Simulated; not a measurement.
The input, for the program:

```yaml
crystal:
  periodic: [false, false, false]
  atoms:
    - {symbol: C, position_ang: [0.000000, 0.000000, 0.794175]}
    - {symbol: C, position_ang: [0.000000, 0.000000, -0.427825]}
    - {symbol: Si, position_ang: [0.000000, 0.000000, -2.227125]}
    - {symbol: H, position_ang: [0.000000, 0.000000, 1.860775]}
basis:
  gaussian: {orbitals: STO-3G}
magnetization: {spin_polarized: false, initial_magnetization: 1}
correlation: {method: bccd_t, electrons: all}
output: {forces: true}
```

```sh
$ dft run in.yaml --threads 1 --pin off --events-out ev --progress --plain --max-ram 2393MiB
```

The program prints:

```
238 factors; integrals over basis functions are off by at most 2.7e-5 eV
mean field evaluation 1: about -9817.2587 eV, gradient 1.3e1 eV
mean field evaluation 2: about -9817.2702 eV, gradient 1.3e1 eV
mean field evaluation 4: about -9818.4415 eV, gradient 1.5e0 eV
mean field evaluation 8: about -9818.4674 eV, gradient 5.7e-2 eV
mean field evaluation 16: about -9818.4692 eV, gradient 6.7e-1 eV
mean field evaluation 32: about -9818.4674 eV, gradient 9.8e-7 eV
mean field -9818.46743347 eV, -360.8220229837 hartree, gradient 2.7e-6 eV, S^2 0.750000; 3 other end points of the search recorded, 0 dependent functions left out
mean field evaluation 64: about -9818.5901 eV, gradient 7.1e-1 eV
reference -9818.46743347 eV, -360.8220229837 hartree; 14, 13 occupied and 6, 7 virtual orbitals, 238 factors
second order -4.65140441 eV of doubles, -0.02003859 eV of singles
cycle   1  -4.84180967 eV  change   -1.7e-1 eV  update   7.3e-2
cycle   2  -5.15402559 eV  change   -3.1e-1 eV  update   3.6e-2
cycle   3  -5.23618822 eV  change   -8.2e-2 eV  update   1.6e-2
cycle   4  -5.24912056 eV  change   -1.3e-2 eV  update   7.3e-3
cycle   5  -5.25370110 eV  change   -4.6e-3 eV  update   4.1e-3
cycle   6  -5.25368806 eV  change    1.3e-5 eV  update   2.3e-3
cycle   7  -5.25297341 eV  change    7.1e-4 eV  update   1.1e-3
cycle   8  -5.25258289 eV  change    3.9e-4 eV  update   4.0e-4
cycle   9  -5.25240060 eV  change    1.8e-4 eV  update   1.2e-4
cycle  10  -5.25236272 eV  change    3.8e-5 eV  update   4.7e-5
cycle  11  -5.25238633 eV  change   -2.4e-5 eV  update   2.4e-5
cycle  12  -5.25239416 eV  change   -7.8e-6 eV  update   1.2e-5
cycle  13  -5.25240136 eV  change   -7.2e-6 eV  update   5.2e-6
cycle  14  -5.25240056 eV  change    8.0e-7 eV  update   2.4e-6
perturbative correction -0.05947497 eV, -0.0021856648 hartree
the calculation of the forces begins
Total energy: -9823.77930900 eV, -361.0172308089 hartree
Atom 0 at     0.000000     0.000000     0.794175 Å, force     0.000000     0.000000    -0.179500 eV/Å
Atom 1 at     0.000000     0.000000    -0.427825 Å, force    -0.000000    -0.000000     0.015781 eV/Å
Atom 2 at     0.000000     0.000000    -2.227125 Å, force     0.000000    -0.000000    -0.872118 eV/Å
Atom 3 at     0.000000     0.000000     1.860775 Å, force     0.000000    -0.000000     1.035838 eV/Å
Dipole moment:    -0.000000    -0.000000    -0.127091 e Å
```

Forces (eV/Å):
```
C    0.000  0.000 -0.179
C    0.000  0.000  0.016
Si   0.000  0.000 -0.872
H    0.000  0.000  1.036
```

Ran on 1 thread of Arm Neoverse V1, shared host: 1.6 s wall, 0.16 GiB peak host memory.
